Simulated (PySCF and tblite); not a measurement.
Results of a calculation; reference values are marked as such.
C3H7F, numbered as in [CH3:1][CH2:2][CH2:3][F:4].

Level: PBE0-D3(BJ)/def2-TZVP//PBE0-D3(BJ)/def2-SVP, thermal terms from GFN2-xTB, symmetry numbers and mirror pairs counted. Conformers within 4 kcal/mol (GFN2-xTB free energy) were kept, 7 at most. GIAO shieldings: PBE0/pcSseg-2. Shifts are against TMS (¹H), TMS (¹³C), CFCl3 (¹⁹F) at the same level. Run with PySCF (density fitting) and tblite.

Torsions listed: C1–C2–C3–F4. Of a mirror pair one member is shown.

```tsv
conformer	shape	symmetry	E(GFN2) kcal/mol	E(DFT) kcal/mol
1	60°	C1 (pair)	0.28	0.00
2	179°	Cs	0.00	0.20
```

Q: How much do the weights at 298.15 K and the averaged shift of F4 depend on how the conformers are weighted?

A: 
| weighting | 1 (%) | 2 (%) | δ (ppm) | rms dipole (D) |
| --- | --- | --- | --- | --- |
| DFT energy with thermal terms, symmetry and mirror images (full scheme) | 72 | 28 | -242.2 | 1.77 |
| DFT energy with symmetry and mirror images | 74 | 26 | -242.3 | 1.77 |
| bare DFT energy | 58 | 42 | -240.6 | 1.78 |
| GFN2-xTB energy with symmetry and mirror images | 56 | 44 | -240.3 | 1.79 |
| GFN2-xTB free energy | 54 | 46 | -240.0 | 1.79 |
| leading conformer alone | 100 | 0 | -245.4 | 1.74 |
| equal weights | 50 | 50 | -239.6 | 1.79 |
| full scheme, search stopped after three starts | 100 | 0 | -245.4 | 1.74 |

The largest departure from the full scheme, 3.2 ppm, comes with: leading conformer alone.

Unscaled ¹⁹F shifts at such levels can be off by tens of ppm; differences between conformers or isomers are more reliable.

Run time: the calculation behind this (11 atoms in its input) took 52 s (wall time) on one thread of Arm Neoverse V2. The host was shared with other jobs.
